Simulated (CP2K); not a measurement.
# C3H4O+ (SMILES [CH2+][CH]C=O) at DFTB2

Aim: the vertical electron affinity of C3H4O+ at DFTB2, from 2 runs. 

Program for the calculation: CP2K 2026.2.

1 further run of the same task is left out (set aside as unsound or not needed).

**1. Starting point**

C3H4O+ has 8 atoms, charge +1, and is taken as a doublet. SMILES: `[CH2+][CH]C=O`. Geometry: relaxed at GFN2-xTB.

Bond lengths: C1–C2 1.315 Å, C2–C3 1.486 Å, C3–O4 1.172 Å, C1–H5 1.089 Å, C1–H6 1.084 Å, C2–H7 1.093 Å, C3–H8 1.122 Å. Angles: C1–C2–C3 127.3°, C2–C3–O4 129.5°, C1–C2–H7 122.8°, C3–C2–H7 109.8°, C2–C1–H5 120.0°, C2–C1–H6 126.7°, C2–C3–H8 109.0°, O4–C3–H8 121.5°, H5–C1–H6 113.2°.

**2. A single-point energy at DFTB2**

Contents of mol.inp:

```
&global
    project mol
    run_type ENERGY
    print_level MEDIUM
&end

&force_eval
    method QS
    &dft
        charge 1
        multiplicity 2
        uks T
        &qs
            method DFTB
            eps_default 1.0E-10
            &dftb
                self_consistent T
                &parameter
                    param_file_path DFTB/scc
                    param_file_name scc_parameter
                    uff_force_field uff_table
                &end
            &end
        &end
        ! isolated system
        &poisson
            periodic NONE
            poisson_solver ANALYTIC
        &end
        &scf
            scf_guess ATOMIC
            eps_scf 1.0E-06
            max_scf 30
            &ot ON
                minimizer DIIS
                preconditioner FULL_ALL
            &end
            &outer_scf
                eps_scf 1.0E-06
                max_scf 10
            &end
        &end
        ! extra output
        &print
            &moments
                periodic F
                reference COM
                max_moment 1
            &end
            &mo_cubes
                nlumo 3
                nhomo -1
                write_cube F
            &end
            &hirshfeld OFF
            &end
        &end
    &end
    ! structure
    &subsys
        ! box in angstrom
        &cell
            abc [angstrom] 18.6 20.1 18
            periodic NONE
        &end
        &coord
            UNIT bohr
            C     -0.8024344     2.0025617    -0.8913460
            C      0.7033561     0.4385865     0.3187968
            C      0.3483143    -2.3226246     0.6901847
            O      1.5450401    -3.7462309     1.8920694
            H     -0.3557598     4.0099044    -0.9692027
            H     -2.5409635     1.5238940    -1.8620416
            H      2.4481969     1.0508578     1.2376383
            H     -1.3457496    -2.9569679    -0.4161366
        &end
        &topology
            &center_coordinates
            &end
        &end
    &end
&end
```

Run with:

```
OMP_NUM_THREADS=1 cp2k.psmp mol.inp > mol.out
```

Log:

```text
CP2K| version string:                                       CP2K version 2026.2
[...]
 GLOBAL| Method name                                                        CP2K
[...]
 GLOBAL| Run type                                                         ENERGY
[...]
                             - Atoms:                                          8
[...]
                             - Spherical basis functions:                     20
[...]
 Number of electrons:                                                         11
[...]
     1 OT DIIS     0.15E+00    0.0     0.23514526        -5.8963939129 -5.90E+00
[...]
    10 OT DIIS     0.15E+00    0.0     0.00000085        -9.5628880744 -3.61E-10
  *** SCF run converged in    10 steps ***
[...]
 TB_DIPOLE| Moment [Debye]         -1.56399065       1.43608589      -1.44715976
 TB_DIPOLE| Derivative [a.u.]       0.00000000       0.00000000       0.00000000
 *** WARNING in qs_scf_post_tb.F:608 :: Printing of MO cube files not ***
 *** implemented for TB methods.                                      ***
 ENERGY| Total FORCE_EVAL ( QS ) energy [hartree]             -9.562888074401627
[...]
```

Wall time 0.7 s (1 thread of Arm Neoverse V2, shared host).

**3. Singlet neutral C3H4O**

Contents of run.inp:

```
&GLOBAL
  PROJECT_NAME run
  RUN_TYPE ENERGY
  PRINT_LEVEL MEDIUM
&END

&FORCE_EVAL
  METHOD QS
  &DFT
    # Quickstep
    &QS
      METHOD DFTB
      EPS_DEFAULT 1.0E-10
      &DFTB
        SELF_CONSISTENT T
        &PARAMETER
          PARAM_FILE_PATH DFTB/scc
          PARAM_FILE_NAME scc_parameter
          UFF_FORCE_FIELD uff_table
        &END
      &END
    &END
    # no periodic images
    &POISSON
      PERIODIC NONE
      POISSON_SOLVER ANALYTIC
    &END
    # self-consistent field
    &SCF
      SCF_GUESS ATOMIC
      EPS_SCF 1.0E-06
      MAX_SCF 80
      &DIAGONALIZATION
        ALGORITHM STANDARD
      &END
      &MIXING
        METHOD DIRECT_P_MIXING
        ALPHA 0.4
      &END
    &END
    &PRINT
      &MOMENTS
        PERIODIC F
        REFERENCE COM
        MAX_MOMENT 1
      &END
      &MO ON
        ENERGIES T
        OCCUPATION_NUMBERS T
        NDIGITS 6
        &EACH
          QS_SCF 0
        &END
        ADD_LAST NUMERIC
      &END
      &HIRSHFELD OFF
      &END
    &END
  &END
  # structure
  &SUBSYS
    &CELL
      ABC 18.6 20.1 18
      PERIODIC NONE
    &END
    &COORD
      UNIT bohr
      C     -0.8024344     2.0025617    -0.8913460
      C      0.7033561     0.4385865     0.3187968
      C      0.3483143    -2.3226246     0.6901847
      O      1.5450401    -3.7462309     1.8920694
      H     -0.3557598     4.0099044    -0.9692027
      H     -2.5409635     1.5238940    -1.8620416
      H      2.4481969     1.0508578     1.2376383
      H     -1.3457496    -2.9569679    -0.4161366
    &END
    &TOPOLOGY
      &CENTER_COORDINATES
      &END
    &END
  &END
&END
```

Run with:

```
OMP_NUM_THREADS=1 cp2k.psmp -i run.inp > run.out 2>&1
```

Log:

```text
CP2K| version string:                                       CP2K version 2026.2
[...]
 GLOBAL| Method name                                                        CP2K
[...]
 GLOBAL| Run type                                                         ENERGY
[...]
                             - Atoms:                                          8
[...]
                             - Spherical basis functions:                     20
[...]
 Number of electrons:                                                         22
[...]
     1 P_Mix/Diag. 0.40E+00    0.0     1.24117104        -7.9041155246 -7.90E+00
[...]
    10 DIIS/Diag.  0.61E-06    0.0     0.00000072        -9.9288728759 -1.78E-11
  *** SCF run converged in    10 steps ***
[...]
 TB_DIPOLE| Moment [Debye]         -0.86012763       1.69156004      -0.98796753
 TB_DIPOLE| Derivative [a.u.]       0.00000000       0.00000000       0.00000000
[...]
 ENERGY| Total FORCE_EVAL ( QS ) energy [hartree]             -9.928872875928084
[...]
```

It took 0.22 s on 1 thread of Arm Neoverse V2, shared host.

**4. What came out**

Level: DFTB2.

```
                                                        quantity        value
                                    doublet C3H4O+: total energy  -9.56289 Eh
                             singlet neutral C3H4O: total energy  -9.92887 Eh
singlet neutral C3H4O: dipole moment (from atomic charges alone)       2.14 D
                              singlet neutral C3H4O: HOMO energy     -5.93 eV
             vertical electron affinity (to the singlet neutral)     9.959 eV
```

**Reading.** At fixed nuclei the extra electron is bound by 9.96 eV (230 kcal/mol). The dipole (singlet neutral C3H4O) comes from point charges on the atoms alone, without atomic dipoles, so it is partial.
